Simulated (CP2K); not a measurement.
# C3H8S (SMILES CCSC), step by step, part 2 of 2

CP2K 2026.2. The steps go on from the part before.

## 3. Molecular dynamics at IPEA1-xTB (NVT dynamics, thermostat NOSE) (run 2)

calc.inp reads:

```
&GLOBAL
  PROJECT calc
  RUN_TYPE MD
  PRINT_LEVEL LOW
  SEED 9387
&END

&FORCE_EVAL
  METHOD Quickstep
  &DFT
    CHARGE 0
    MULTIPLICITY 1
    &QS
      METHOD XTB
      EPS_DEFAULT 1.0E-10
      &XTB
        GFN_TYPE TBLITE
        &TBLITE
          METHOD IPEA1
        &END
        CHECK_ATOMIC_CHARGES F
      &END
    &END
    &POISSON
      PERIODIC NONE
      POISSON_SOLVER ANALYTIC
    &END
    &SCF
      SCF_GUESS ATOMIC
      EPS_SCF 1.0E-07
      MAX_SCF 150
      ADDED_MOS 2
      &DIAGONALIZATION
        ALGORITHM STANDARD
      &END
      &MIXING
        METHOD DIRECT_P_MIXING
        ALPHA 0.4
      &END
      &SMEAR ON
        METHOD FERMI_DIRAC
        ELECTRONIC_TEMPERATURE [K] 300
      &END
    &END
    &PRINT
      &MOMENTS
        PERIODIC F
        REFERENCE COM
        MAX_MOMENT 1
      &END
      &MULLIKEN OFF
      &END
      &HIRSHFELD OFF
      &END
    &END
  &END
  &SUBSYS
    &CELL
      ABC [angstrom] 13.6 14 13.8
      PERIODIC NONE
    &END
    &COORD
      UNIT bohr
      C     11.2998120    15.5874872    12.9263182
      C     11.7765842    13.2372745    14.4812718
      S     14.9167780    11.9726773    13.9054722
      C     14.5235808    10.7173927    10.7458823
      H     11.3780145    15.1619152    10.9084894
      H      9.4271520    16.3507344    13.3507998
      H     12.7082211    17.0352574    13.3488118
      H     10.4031615    11.7579610    14.0641298
      H     11.7395796    13.6505482    16.4966193
      H     12.9131884     9.4391253    10.7150797
      H     14.2551377    12.2519259     9.4052652
      H     16.2547533     9.6984430    10.3224079
    &END
    &TOPOLOGY
      &CENTER_COORDINATES
      &END
    &END
  &END
&END

&MOTION
  &MD
    ENSEMBLE NVT
    STEPS 30
    TIMESTEP 0.5
    TEMPERATURE 500
    &THERMOSTAT
      TYPE NOSE
      REGION GLOBAL
      &NOSE
        LENGTH 3
        TIMECON [fs] 50
      &END
    &END
  &END
  &PRINT
    &TRAJECTORY
      &EACH
        MD 1
      &END
    &END
    &FORCES ON
      &EACH
        MD 1
      &END
    &END
    &RESTART OFF
    &END
    &RESTART_HISTORY OFF
    &END
  &END
&END
```

Command:

```bash
OMP_NUM_THREADS=1 cp2k.psmp -i calc.inp > calc.out 2>&1
```

What it wrote:

```text
CP2K| version string:                                       CP2K version 2026.2
 CP2K| Input file name                                                  calc.inp

 GLOBAL| Basis set file name                                           BASIS_SET
 GLOBAL| Potential file name                                           POTENTIAL
 GLOBAL| Coordinate file name                                      __STD_INPUT__
 GLOBAL| Method name                                                        CP2K
 GLOBAL| Project name                                                       calc
 GLOBAL| Run type                                                             MD
 GLOBAL| FFT library                                                       FFTW3
 GLOBAL| Diagonalization library                                       ScaLAPACK
 GLOBAL| Global print level                                                  LOW
 GLOBAL| Total number of message passing processes                             1
 GLOBAL| Number of threads for this process                                    1
 GLOBAL| CPU model name                          AMD EPYC 7R43 64-Core Processor

 GENERATE|  Preliminary Number of Bonds generated:                             0
 GENERATE|  Achieved consistency in connectivity generation.

                  #####   #####        #     #   #     #       #
                 #     # #     #      #    ##### #     #   # #####  ####
                 #     # #           #       #   ###   #       #   #    #
                 #     #  #####     #        #   #  #  #   #   #   ######
                 #   # #       #   #         #   #   # #   #   #   #
                 #    #  #     #  #          #   #  #  # # #   #    #   #
                  #### #  #####  #           #   ###   ##  #   #     ###

                                   IPEA1-xTB
                                 Version 0.0

 TOTAL NUMBERS AND MAXIMUM NUMBERS

  Total number of            - Atomic kinds:                                   3
                             - Atoms:                                         12
                             - Shell sets:                                    28
                             - Shells:                                        28
                             - Primitive Cartesian functions:                167
                             - Cartesian basis functions:                     41
                             - Spherical basis functions:                     40

  Maximum angular momentum of the orbital basis functions:                     2

 SCF PARAMETERS         Density guess:                                    ATOMIC
                        --------------------------------------------------------
                        max_scf:                                             150
                        max_scf_history:                                       0
                        max_diis:                                              4
                        --------------------------------------------------------
                        eps_scf:                                        1.00E-07
                        eps_scf_history:                                0.00E+00
                        eps_diis:                                       1.00E-01
                        eps_eigval:                                     1.00E-05
                        --------------------------------------------------------
                        level_shift [a.u.]:                             0.000000
                        added MOs                                        27    0
                        --------------------------------------------------------
                        Mixing method:                           DIRECT_P_MIXING
                        --------------------------------------------------------
                        Smear method:                                FERMI_DIRAC
                        Electronic temperature [K]:                        300.0
                        Electronic temperature [a.u.]:                  9.50E-04
                        Accuracy threshold:                             1.00E-10
                        --------------------------------------------------------
                        No outer SCF

 MD_PAR| Molecular dynamics protocol (MD input parameters)
 MD_PAR| Ensemble type                                                       NVT
 MD_PAR| Number of time steps                                                 30
 MD_PAR| Time step [fs]                                                 0.500000
 MD_PAR| Temperature [K]                                              500.000000
 MD_PAR| Temperature tolerance [K]                                      0.000000
 MD_PAR| Print MD information every                                    1 step(s)
 MD_PAR| File type   Print frequency [steps]                          File names
 MD_PAR| Coordinates          1                                   calc-pos-1.xyz
 MD_PAR| Velocities           1                                   calc-vel-1.xyz
 MD_PAR| Energies             1                                      calc-1.ener
 MD_PAR| Dump                20                                   calc-1.restart

 ROT| Rotational analysis information
 ROT| Principal axes and moments of inertia [a.u.]
[... 71 lines left out ...]
  Total energy (extrapolated to T->0):                        -15.52373241173037
[... 51 lines left out ...]
  Self-consistent dispersion energy:                            0.00000000000000
[... 45 lines left out ...]
  Step     Update method      Time    Convergence         Total energy    Change
[... 25 lines left out ...]
 TB_DIPOLE| Dipole type                                             non-periodic
[... 55 lines left out ...]
  Non-self consistent dispersion energy:                       -0.00388598735360
[... 57 lines left out ...]
  *** SCF run converged in    10 steps ***
[... 14 lines left out ...]
 TB_DIPOLE| Ref. Point [Bohr]      13.53027282      12.66168140      13.26457675
[... 56 lines left out ...]
  Electronic entropic energy:                                  -0.00000000000000
[... 57 lines left out ...]
  Core Hamiltonian energy:                                    -15.75994062529241
[... 13 lines left out ...]
 TB_DIPOLE| Moment [a.u.]          -0.36420183       0.02479969      -0.26869059
[... 56 lines left out ...]
  Fermi energy:                                                -0.24364852068246
[... 57 lines left out ...]
  Repulsive potential energy:                                   0.23313758606984
[... 13 lines left out ...]
 TB_DIPOLE| Moment [Debye]         -0.91543523       0.05909872      -0.66971224
[... 57 lines left out ...]
  Total energy:                                               -15.51801601257393
[... 56 lines left out ...]
  Electrostatic energy:                                         0.00391215527385
[... 13 lines left out ...]
 TB_DIPOLE| Derivative [a.u.]      -0.00000702       0.00005120      -0.00010865
[... 56 lines left out ...]
  Total energy (extrapolated to T->0):                        -15.51577510010705
[... 55 lines left out ...]
  Self-consistent dispersion energy:                            0.00000000000000
[... 45 lines left out ...]
  Step     Update method      Time    Convergence         Total energy    Change
[... 25 lines left out ...]
 TB_DIPOLE| Dipole type                                             non-periodic
[... 55 lines left out ...]
  Non-self consistent dispersion energy:                       -0.00391340380014
[... 57 lines left out ...]
  *** SCF run converged in    10 steps ***
[... 14 lines left out ...]
 TB_DIPOLE| Ref. Point [Bohr]      13.53027282      12.66168140      13.26457675
[... 56 lines left out ...]
  Electronic entropic energy:                                  -0.00000000000000
[... 57 lines left out ...]
  Core Hamiltonian energy:                                    -15.74857590421267
[... 13 lines left out ...]
 TB_DIPOLE| Moment [a.u.]          -0.36935443       0.03896874      -0.25668729
[... 56 lines left out ...]
  Fermi energy:                                                -0.24293916122352
[... 57 lines left out ...]
  Repulsive potential energy:                                   0.23757789791351
[... 13 lines left out ...]
 TB_DIPOLE| Moment [Debye]         -0.95113267       0.11303978      -0.68108230
[... 57 lines left out ...]
  Total energy:                                               -15.51824113753781
[... 56 lines left out ...]
  Electrostatic energy:                                         0.00411036149345
[... 13 lines left out ...]
 TB_DIPOLE| Derivative [a.u.]       0.00004289       0.00002065       0.00001065
[... 57 lines left out ...]
  Total energy (extrapolated to T->0):                        -15.51602229353305
[... 56 lines left out ...]
  Self-consistent dispersion energy:                            0.00000000000000
[... 45 lines left out ...]
  Step     Update method      Time    Convergence         Total energy    Change
[... 26 lines left out ...]
 TB_DIPOLE| Dipole type                                             non-periodic
[... 54 lines left out ...]
  Non-self consistent dispersion energy:                       -0.00393464064949
[... 57 lines left out ...]
  *** SCF run converged in    10 steps ***
[... 14 lines left out ...]
 TB_DIPOLE| Ref. Point [Bohr]      13.53027282      12.66168140      13.26457675
[... 56 lines left out ...]
  Electronic entropic energy:                                  -0.00000000000000
[... 57 lines left out ...]
  Core Hamiltonian energy:                                    -15.74326045604549
[... 13 lines left out ...]
 TB_DIPOLE| Moment [a.u.]          -0.39773340       0.07508759      -0.26565463
[... 56 lines left out ...]
  Fermi energy:                                                -0.24241440675247
[... 1 line left out ...]
  Total energy:                                               -15.51605478309183
  Total energy (extrapolated to T->0):                        -15.51605478309183

 TB_DIPOLE| Dipole type                                             non-periodic
 TB_DIPOLE| Ref. Point [Bohr]      13.53027282      12.66168140      13.26457675
 TB_DIPOLE| Moment [a.u.]          -0.40047426       0.07839246      -0.25922809
 TB_DIPOLE| Moment [Debye]         -1.01790394       0.19925375      -0.65889203
 TB_DIPOLE| Derivative [a.u.]      -0.00001570       0.00003420      -0.00008872

 ENERGY| Total FORCE_EVAL ( QS ) energy [hartree]            -15.516054783091830

 MD| ***************************************************************************
 MD| Step number                                                              29
 MD| Time [fs]                                                         14.500000
 MD| Conserved quantity [hartree]                            -0.154991532630E+02
 MD| ---------------------------------------------------------------------------
 MD|                                          Instantaneous             Averages
 MD| CPU time per MD step [s]                      0.037592             0.039310
 MD| Energy drift per atom [K]           0.956002004358E+00   0.164499110285E+01
 MD| Potential energy [hartree]         -0.155160547831E+02  -0.155172058545E+02
 MD| Kinetic energy [hartree]            0.183606588427E-01   0.184023547784E-01
 MD| Temperature [K]                             386.522039           387.399807
 MD| ***************************************************************************
 MD| Estimated peak process memory after this step [MiB]                     195

 --------------------------
 MD STEP:           30 / 30
 --------------------------

 Extrapolation method: ASPC

 Number of electrons:                                                         26
 Number of occupied orbitals:                                                 13
 Number of molecular orbitals:                                                40

 Number of orbital functions:                                                 40
 Number of independent orbital functions:                                     40

 SCF WAVEFUNCTION OPTIMIZATION

  Step     Update method      Time    Convergence         Total energy    Change
  ------------------------------------------------------------------------------
     1 TBLite/Diag 0.40E+00    0.0     0.05254747       -15.5145590957 -1.55E+01
     2 TBLite/Diag 0.40E+00    0.0     0.00077012       -15.5145603876 -1.29E-06
     3 TBLite/Diag 0.40E+00    0.0     0.00065784       -15.5145608142 -4.27E-07
     4 TBLite/Diag 0.40E+00    0.0     0.00028829       -15.5145612963 -4.82E-07
     5 TBLite/Diag 0.40E+00    0.0     0.00006740       -15.5145613035 -7.15E-09
     6 TBLite/Diag 0.40E+00    0.0     0.00002749       -15.5145613071 -3.59E-09
     7 TBLite/Diag 0.40E+00    0.0     0.00000296       -15.5145613071 -3.18E-11
     8 TBLite/Diag 0.40E+00    0.0     0.00000090       -15.5145613071 -5.78E-12
     9 TBLite/Diag 0.40E+00    0.0     0.00000016       -15.5145613071 -9.24E-14
    10 TBLite/Diag 0.40E+00    0.0     0.00000001       -15.5145613071  1.07E-14

  *** SCF run converged in    10 steps ***

  Core Hamiltonian energy:                                    -15.73653719605610
  Repulsive potential energy:                                   0.22181801324436
  Electrostatic energy:                                         0.00410223604101
  Self-consistent dispersion energy:                            0.00000000000000
  Non-self consistent dispersion energy:                       -0.00394436032060
  Correction for halogen bonding:                               0.00000000000000
  Electronic entropic energy:                                  -0.00000000000000
  Fermi energy:                                                -0.24229397244958

  Total energy:                                               -15.51456130709133
  Total energy (extrapolated to T->0):                        -15.51456130709133

 TB_DIPOLE| Dipole type                                             non-periodic
 TB_DIPOLE| Ref. Point [Bohr]      13.53027282      12.66168140      13.26457675
 TB_DIPOLE| Moment [a.u.]          -0.40312060       0.08159731      -0.25335322
 TB_DIPOLE| Moment [Debye]         -1.02463027       0.20739965      -0.64395959
 TB_DIPOLE| Derivative [a.u.]      -0.00001255       0.00003337      -0.00008354

 ENERGY| Total FORCE_EVAL ( QS ) energy [hartree]            -15.514561307091334

 MD| ***************************************************************************
 MD| Step number                                                              30
 MD| Time [fs]                                                         15.000000
 MD| Conserved quantity [hartree]                            -0.154991248137E+02
 MD| ---------------------------------------------------------------------------
 MD|                                          Instantaneous             Averages
 MD| CPU time per MD step [s]                      0.037447             0.039248
 MD| Energy drift per atom [K]           0.170463242078E+01   0.164697914678E+01
 MD| Potential energy [hartree]         -0.155145613071E+02  -0.155171177029E+02
 MD| Kinetic energy [hartree]            0.169832711727E-01   0.183550519915E-01
 MD| Temperature [K]                             357.525765           386.404005
 MD| ***************************************************************************
 MD| Estimated peak process memory after this step [MiB]                     195

 MEMORY| Estimated peak process memory [MiB]                                 195

 -------------------------------------------------------------------------------
 -                                                                             -
 -                                T I M I N G                                  -
 -                                                                             -
 -------------------------------------------------------------------------------
 SUBROUTINE                       CALLS  ASD         SELF TIME        TOTAL TIME
                                MAXIMUM       AVERAGE  MAXIMUM  AVERAGE  MAXIMUM
 CP2K                                 1  1.0    0.004    0.004    1.196    1.196
 qs_mol_dyn_low                       1  2.0    0.004    0.004    1.183    1.183
 qs_forces                           31  4.0    0.002    0.002    1.093    1.093
 velocity_verlet                     30  3.0    0.005    0.005    1.064    1.064
 qs_energies                         31  5.0    0.002    0.002    0.868    0.868
 scf_env_do_scf                      31  6.0    0.001    0.001    0.620    0.620
 scf_env_do_scf_inner_loop          305  7.0    0.022    0.022    0.617    0.617
 qs_scf_new_mos                     305  8.0    0.002    0.002    0.526    0.526
 cp_dbcsr_plus_fm_fm_t              367  9.8    0.003    0.003    0.296    0.296
 dbcsr_multiply_generic             507 11.0    0.013    0.013    0.274    0.274
 calculate_dm_sparse                336  9.0    0.001    0.001    0.273    0.273
 build_tblite_matrices               62  6.0    0.103    0.103    0.167    0.167
 init_scf_run                        31  6.0    0.000    0.000    0.164    0.164
 scf_env_initial_rho_setup           31  7.0    0.000    0.000    0.154    0.154
 wfi_extrapolate                     31  8.0    0.001    0.001    0.151    0.151
 -------------------------------------------------------------------------------

 -------------------------------------------------------------------------------
```

Run time: 2.2 s. Hardware: 1 thread of AMD EPYC 7R43 (Zen 3), shared host; peak memory 0.19 GiB.

The path in brief:

```tsv
step	potential energy change (eV)	largest force (eV/Å)	temperature (K)
0	0.0000	0.0044	500
2	0.0493	1.2300	466
4	0.1316	1.9354	407
6	0.1546	1.7078	392
8	0.1453	1.5288	401
10	0.1810	1.3483	376
12	0.2518	1.9608	326
14	0.2785	2.1240	308
16	0.2230	1.7379	353
18	0.1492	1.3105	412
20	0.1494	1.4030	416
22	0.2098	2.1280	374
24	0.2269	2.0918	364
26	0.1864	1.2607	398
28	0.1814	1.1552	405
30	0.2496	1.3418	358
```

## 4. Summary of results

This closing draws on all 2 parts.

```
                                                   quantity         value
                  run 1, IPEA1-xTB: total energy at the end  -15.52373 Eh
run 1, IPEA1-xTB: dipole moment (from atomic charges alone)        1.17 D
       run 2, IPEA1-xTB: potential energy of the last frame  -15.51456 Eh
```

The dipole (run 1, IPEA1-xTB) comes from point charges on the atoms alone, without atomic dipoles, so it is partial. The optimisation (run 1, IPEA1-xTB) took 12 steps and changed the energy by -0.008 eV. The run spans only 15 fs, so it is not equilibrated: the temperature averages 384 K over its second half, against 500 K at the start.
